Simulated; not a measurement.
System: beryllium atom, Be, charge 0, multiplicity 1.

Total electronic energies in hartree. Correlated levels leave the core frozen unless marked. Spin-orbit coupling is left out. Non-relativistic. CBS marks a two-point X^-3 extrapolation of the correlation energy; Hartree-Fock from the larger set.

The Hartree-Fock reference is unstable (checked in the largest basis), which strains HF and MP2. 

| level | program | energy (Eh) |
|---|---|---|
| r2SCAN0/def2-TZVPD | unnamed code | ? |
| wB97M-V/def2-TZVPD | unnamed code | ? |
| MP2/def2-TZVPP | unnamed code | -14.59865 |
| MP2/def2-QZVPP | unnamed code | -14.60108 |
| RI-MP2/def2-TZVPPD | unnamed code | -14.59880 |
| SCS-MP2/def2-SVPD | unnamed code | -14.58040 |
| CCSD/def2-SVP | unnamed code | -14.59792 |
| CCSD/CBS(def2-TZVPPD,def2-QZVPPD) | unnamed code | -14.6188 |
| CCSD(T)/CBS(def2-TZVPPD,def2-QZVPPD) | unnamed code | -14.6188 |

Some entries are withheld; supply them.


- r2SCAN0/def2-TZVPD, energy (Eh): -14.64973
- wB97M-V/def2-TZVPD, energy (Eh): -14.66104

The program is a first-principles code.
